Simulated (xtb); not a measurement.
C$_{2}$H$_{7}$N, charge -1, doublet, at the geometry of the source list (a state made from the parent by changing its charge; the spin is typed, not shown lowest). Base run: GFN0-xTB (xtb).

Geometry (Å):
```xyz
10

C      1.1897     0.1865     0.1332
N     -0.0083     0.1988    -0.6807
C     -1.2058    -0.0828     0.0839
H      1.3583    -0.7683     0.6557
H      1.1062     0.9739     0.8826
H      2.0498     0.3967    -0.4992
H      0.0839    -0.4853    -1.4274
H     -1.1793    -1.0536     0.6035
H     -2.0648    -0.0659    -0.5839
H     -1.3297     0.7000     0.8324
```
Charge -1, spin multiplicity 2.
All else is at xtb's defaults.
Base energy -12.32118 Eh.

Variants of this job, named by their change:

```json
[
 {"change": "base", "ΔE vs base (kcal/mol)": "0.000"},
 {"change": "file = coord", "ΔE vs base (kcal/mol)": "0.000"},
 {"change": "etemp = 3000", "ΔE vs base (kcal/mol)": "-7.68"},
 {"change": "acc = 0.0001", "ΔE vs base (kcal/mol)": "0.000"}
]
```
